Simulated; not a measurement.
**How far each method lies from RCCSDT(Q) for HSiGe⁺, triplet**

Geometry: that of the HSiGe, quartet, kept fixed.

```
atom   x (Å)    y (Å)    z (Å)
  Si  0.0000  -0.1031   1.7001
  Ge  0.0000   0.0220  -0.6895
   H  0.0000   1.2874   2.3199
```

Basis cc-pVTZ. Correlated methods freeze the noble-gas cores and the filled d shells of p-block atoms, which leaves 8 electrons in 72 orbitals. R marks a restricted (for open shells ROHF) determinant, U an unrestricted one. Active spaces: valence = (8e, 9o) chosen from the atoms' valence shells. No spin–orbit coupling is included, and no scalar relativity.

Full CI isn't at hand for all of this; RCCSDT(Q) serves as the reference, and is uncertain by about the last step of the cluster series. The frozen core follows each run's orbitals, which can shift R against U totals by a few meV for light atoms and by up to 0.1 eV past Ca.

The UHF ⟨S²⟩ is 2.166 and the T1 diagnostic (RCCSD) is 0.0686. The largest doubles amplitude (RCCSD) is 0.077.

| level | E − E(RHF) (eV) |
| --- | --- |
| RMP2 | -4.0273 |
| RCCSD | -4.9717 |
| RCCSD(T) | -5.2293 |

(1) Estimate how far RCCSDT(Q) in cc-pVTZ lies from RCCSD(T). The table doesn't fix it; the size of (T) and the diagnostics are the guide.

(1) RCCSDT(Q) in cc-pVTZ lies 1.76 kcal/mol below RCCSD(T), which is 30 % of the (T) step (-5.94 kcal/mol). T1 is raised, and the rest is a large part of (T). The miss exceeds 1 kcal/mol.

The other levels:

```
                   level  E − E(RCCSDT(Q)) (kcal/mol)  share of correlation (%)    wall time
                 BCCD(T)                         1.73                     98.58         24 s
                  RCCSDT                         0.44                     99.64            –
  CASSCF (valence space)                        76.19                     37.72            –
  NEVPT2 (valence space)                        18.08                     85.23         15 s
  MRCISD (valence space)                         5.57                     95.45            –
MRCISD+Q (valence space)                         0.45                     99.64  14 s (H100)
```

The correlation energy at RCCSDT(Q), counted from RHF, is -5.306 eV. That run took 15 s on 2 threads of AMD EPYC 7R13 with a shared H100 80 GB, shared host.

Run but not shown, since their state or frozen core can't be matched to the reference's or they repeat it: UHF, UMP2, UCCSD, UCCSD(T), UCCSDT, UCCSDT(Q).

Times hold each run's SCF and search for its determinant on a shared host, so for small cases they say little of a method's own cost; rows without a card ran on 1 thread of AMD EPYC 7R13.

Natural occupations of CASSCF (valence space) about the gap: 1.977 1.964 1.895 1.002 0.976 0.075 0.055 0.031 0.026; effectively unpaired electrons, Σ n²(2−n)², 2.08.
